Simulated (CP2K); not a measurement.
# BNH6 (SMILES [BH3-][NH3+]) at revPBE-D3(BJ)/TZV2P-MOLOPT-PBE-GTH (core potential)

Aim: the energy change on altering one bond length of BNH6 at revPBE-D3(BJ)/TZV2P-MOLOPT-PBE-GTH (core potential), from 2 runs. 

Program for the calculation: CP2K 2026.2.

## 1. The structure to begin with

The species is BNH6 (8 atoms), meant as a singlet with charge 0. As SMILES, `[BH3-][NH3+]`. The coordinates come from a PBE0-D4/def2-TZVP relaxation.

Bond lengths: B1–N2 1.639 Å, B1–H3 1.212 Å, B1–H4 1.212 Å, B1–H5 1.212 Å, N2–H6 1.015 Å, N2–H7 1.015 Å, N2–H8 1.015 Å. Some angles: B1–N2–H6 110.9°, B1–N2–H7 110.9°, B1–N2–H8 110.9°, N2–B1–H3 105.3°, N2–B1–H4 105.3°, N2–B1–H5 105.3°, H6–N2–H7 108.0°, H6–N2–H8 108.0°, H7–N2–H8 108.0°, H3–B1–H4 113.3°.

## 2. A single-point energy at revPBE-D3(BJ)/TZV2P-MOLOPT-PBE-GTH (core potential)

calc.inp

```
&FORCE_EVAL
   METHOD QS
   &DFT
      BASIS_SET_FILE_NAME BASIS_MOLOPT_UZH
      POTENTIAL_FILE_NAME POTENTIAL_UZH
      # Quickstep
      &QS
         METHOD GPW
         EPS_DEFAULT 1.0E-10
      &END QS
      # plane-wave cutoff in Ry
      &MGRID
         CUTOFF 400
         REL_CUTOFF 50
         NGRIDS 4
      &END MGRID
      &POISSON
         PERIODIC NONE
         POISSON_SOLVER MULTIPOLE
      &END POISSON
      &SCF
         SCF_GUESS ATOMIC
         EPS_SCF 1.0E-06
         MAX_SCF 150
         ADDED_MOS 5
         &DIAGONALIZATION
            ALGORITHM STANDARD
         &END DIAGONALIZATION
         &MIXING
            METHOD DIRECT_P_MIXING
            ALPHA 0.4
         &END MIXING
      &END SCF
      &XC
         &XC_FUNCTIONAL
            &PBE
               PARAMETRIZATION REVPBE
            &END PBE
         &END XC_FUNCTIONAL
         &VDW_POTENTIAL
            POTENTIAL_TYPE PAIR_POTENTIAL
            &PAIR_POTENTIAL
               TYPE DFTD3(BJ)
               PARAMETER_FILE_NAME dftd3.dat
               REFERENCE_FUNCTIONAL revPBE
               R_CUTOFF 15
            &END PAIR_POTENTIAL
         &END VDW_POTENTIAL
      &END XC
      # extra output
      &PRINT
         &MOMENTS
            PERIODIC F
            REFERENCE COM
            MAX_MOMENT 1
         &END MOMENTS
         &MO ON
            ENERGIES T
            OCCUPATION_NUMBERS T
            NDIGITS 6
            &EACH
               QS_SCF 0
            &END EACH
            ADD_LAST NUMERIC
         &END MO
         &HIRSHFELD OFF
         &END HIRSHFELD
      &END PRINT
   &END DFT
   # structure
   &SUBSYS
      # box in angstrom
      &CELL
         ABC 9.5 9.1 9.9
         PERIODIC NONE
      &END CELL
      &COORD
         UNIT bohr
         B     -0.3615046     0.4739433    -1.4652936
         N      0.3902284    -0.4820691     1.3827126
         H     -0.1477766    -1.3764765    -2.7986844
         H     -2.5182490     1.2277551    -1.2986198
         H      1.1421505     2.1289655    -1.9622916
         H      0.2660734     0.9580911     2.6431599
         H      2.1856572    -1.1551896     1.4273101
         H     -0.7823466    -1.8831121     1.9662600
      &END COORD
      &TOPOLOGY
         &CENTER_COORDINATES
         &END CENTER_COORDINATES
      &END TOPOLOGY
      &KIND B
         BASIS_SET TZV2P-MOLOPT-PBE-GTH-q3
         POTENTIAL GTH-PBE-q3
      &END KIND
      &KIND N
         BASIS_SET TZV2P-MOLOPT-PBE-GTH-q5
         POTENTIAL GTH-PBE-q5
      &END KIND
      &KIND H
         BASIS_SET TZV2P-MOLOPT-PBE-GTH-q1
         POTENTIAL GTH-PBE-q1
      &END KIND
   &END SUBSYS
&END FORCE_EVAL
&GLOBAL
   PROJECT calc
   RUN_TYPE ENERGY
   PRINT_LEVEL MEDIUM
&END GLOBAL
```

On the command line:

```console
$ OMP_NUM_THREADS=1 cp2k.psmp calc.inp > calc.out
```

What it wrote:

```text
CP2K| version string:                                       CP2K version 2026.2
[...]
 GLOBAL| Method name                                                        CP2K
[...]
 GLOBAL| Run type                                                         ENERGY
[...]
 DFT| Spin restricted Kohn-Sham (RKS) calculation                            RKS
 DFT| Multiplicity                                                             1
[...]
 DFT| Charge                                                                   0
[...]
 FUNCTIONAL| PBE:
[...]
 QS| Method:                                                                 GPW
[...]
 QS| Density cutoff [a.u.]:                                                200.0
[...]
 QS| Relative density cutoff [a.u.]:                                        25.0
[...]
                             - Atoms:                                          8
[...]
                             - Spherical basis functions:                    142
[...]
 Number of electrons:                                                         14
[...]
     1 P_Mix/Diag. 0.40E+00    0.9     1.06830608       -15.9521779252 -1.60E+01
[...]
    13 DIIS/Diag.  0.15E-05    1.0     0.00000069       -16.3876771874 -3.32E-12
  *** SCF run converged in    13 steps ***
[...]
  Overlap energy of the core charge distribution:               0.00000353782503
  Self energy of the core charge distribution:                -39.33973256334573
  Core Hamiltonian energy:                                     12.48594088711380
  Hartree energy:                                              16.29389072826563
  Exchange-correlation energy:                                 -5.81833348858729
  Dispersion energy:                                           -0.00944628864993
  Total energy:                                               -16.38767718737849
[...]
                     Mulliken Population Analysis
 #  Atom  Element  Kind  Atomic population                           Net charge
       1     B        1          3.070592                             -0.070592
       2     N        2          4.861925                              0.138075
       3     H        3          1.029570                             -0.029570
       4     H        3          1.028963                             -0.028963
       5     H        3          1.029387                             -0.029387
       6     H        3          0.993146                              0.006854
       7     H        3          0.993089                              0.006911
       8     H        3          0.993328                              0.006672
 # Total charge                             14.000000                 -0.000000
[...]
  Dipole moment [Debye]
    X=  0.1289264E+01 Y= -0.1642666E+01 Z=  0.4877516E+01  Total=      5.3057245
 ENERGY| Total FORCE_EVAL ( QS ) energy [hartree]            -16.387677187378486
[...]
```

Run time: 14 s. Hardware: 1 thread of Arm Neoverse V2, shared host; peak memory 0.74 GiB.

## 3. The distorted shape at the same level

molecule.xyz

```xyz
8

B     -0.247846     0.740367    -0.422624
N      0.149954     0.234467     1.084476
H     -0.078200    -0.728400    -1.481000
H     -1.389146     1.139267    -0.334424
H      0.547854     1.616167    -0.685624
H      0.084254     0.996567     1.751476
H      1.100054    -0.121733     1.108076
H     -0.470546    -0.506933     1.393276
```

calc.inp, as its differences from that of step 2:

```diff
@@ -1 +1,7 @@
+&GLOBAL
+   PROJECT calc
+   RUN_TYPE ENERGY
+   PRINT_LEVEL MEDIUM
+&END GLOBAL
+
 &FORCE_EVAL
@@ -5,3 +11,2 @@
       POTENTIAL_FILE_NAME POTENTIAL_UZH
-      # Quickstep
       &QS
@@ -10,3 +15,2 @@
       &END QS
-      # plane-wave cutoff in Ry
       &MGRID
@@ -23,4 +27,4 @@
          EPS_SCF 1.0E-06
-         MAX_SCF 150
-         ADDED_MOS 5
+         MAX_SCF 100
+         ADDED_MOS 3
          &DIAGONALIZATION
@@ -49,3 +53,2 @@
       &END XC
-      # extra output
       &PRINT
@@ -69,21 +72,10 @@
    &END DFT
-   # structure
    &SUBSYS
-      # box in angstrom
       &CELL
-         ABC 9.5 9.1 9.9
+         ABC 9.5 9.3 10.2
          PERIODIC NONE
       &END CELL
-      &COORD
-         UNIT bohr
-         B     -0.3615046     0.4739433    -1.4652936
-         N      0.3902284    -0.4820691     1.3827126
-         H     -0.1477766    -1.3764765    -2.7986844
-         H     -2.5182490     1.2277551    -1.2986198
-         H      1.1421505     2.1289655    -1.9622916
-         H      0.2660734     0.9580911     2.6431599
-         H      2.1856572    -1.1551896     1.4273101
-         H     -0.7823466    -1.8831121     1.9662600
-      &END COORD
       &TOPOLOGY
+         COORD_FILE_NAME molecule.xyz
+         COORD_FILE_FORMAT XYZ
          &CENTER_COORDINATES
@@ -105,6 +97 @@
 &END FORCE_EVAL
-&GLOBAL
-   PROJECT calc
-   RUN_TYPE ENERGY
-   PRINT_LEVEL MEDIUM
-&END GLOBAL
```

On the command line:

```console
$ OMP_NUM_THREADS=1 cp2k.psmp -i calc.inp -o calc.out
```

What it wrote, shortened:

```text
CP2K| version string:                                       CP2K version 2026.2
[...]
 GLOBAL| Method name                                                        CP2K
[...]
 GLOBAL| Run type                                                         ENERGY
[...]
 DFT| Spin restricted Kohn-Sham (RKS) calculation                            RKS
 DFT| Multiplicity                                                             1
[...]
 DFT| Charge                                                                   0
[...]
 FUNCTIONAL| PBE:
[...]
 QS| Method:                                                                 GPW
[...]
 QS| Density cutoff [a.u.]:                                                200.0
[...]
 QS| Relative density cutoff [a.u.]:                                        25.0
[...]
                             - Atoms:                                          8
[...]
                             - Spherical basis functions:                    142
[...]
 Number of electrons:                                                         14
[...]
     1 P_Mix/Diag. 0.40E+00    1.0     1.10005825       -15.9008673995 -1.59E+01
[...]
    15 DIIS/Diag.  0.20E-06    1.1     0.00000041       -16.3310485297 -5.29E-13
  *** SCF run converged in    15 steps ***
[...]
  Overlap energy of the core charge distribution:               0.00000244995513
  Self energy of the core charge distribution:                -39.33973256334573
  Core Hamiltonian energy:                                     12.24062701926920
  Hartree energy:                                              16.48887949548741
  Exchange-correlation energy:                                 -5.71083524472708
  Dispersion energy:                                           -0.00998968630110
  Total energy:                                               -16.33104852966217
[...]
                     Mulliken Population Analysis
 #  Atom  Element  Kind  Atomic population                           Net charge
       1     B        1          3.124774                             -0.124774
       2     N        2          4.837982                              0.162018
       3     H        3          1.051424                             -0.051424
[...]
  Dipole moment [Debye]
    X=  0.1176537E+01 Y= -0.5466197E+00 Z=  0.5751976E+01  Total=      5.8964616
 ENERGY| Total FORCE_EVAL ( QS ) energy [hartree]            -16.331048529662166
[...]
```

It took 17 s on 1 thread of Arm Neoverse V2, shared host; peak memory 0.77 GiB.

## 4. Outcome

Level: revPBE-D3(BJ)/TZV2P-MOLOPT-PBE-GTH (core potential).

| quantity | value |
| --- | --- |
| first shape: total energy | -16.38768 Eh |
| first shape: dipole moment | 5.31 D |
| first shape: HOMO energy | -6.36 eV |
| first shape: LUMO energy | -0.39 eV |
| first shape: HOMO–LUMO gap | 5.97 eV |
| first shape: dispersion energy | -24.80 kJ/mol |
| distorted shape: total energy | -16.33105 Eh |
| distorted shape: dipole moment | 5.90 D |
| distorted shape: HOMO energy | -5.32 eV |
| distorted shape: LUMO energy | -0.57 eV |
| distorted shape: HOMO–LUMO gap | 4.75 eV |
| distorted shape: dispersion energy | -26.23 kJ/mol |
| energy change with the B1–H3 bond stretched from 1.212 to 1.818 Å | 1.541 eV |

**Reading.** With the B1–H3 bond stretched from 1.212 to 1.818 Å the energy rises by 1.54 eV (36 kcal/mol). The first shape isn't relaxed at this level, so the change isn't measured from a minimum.
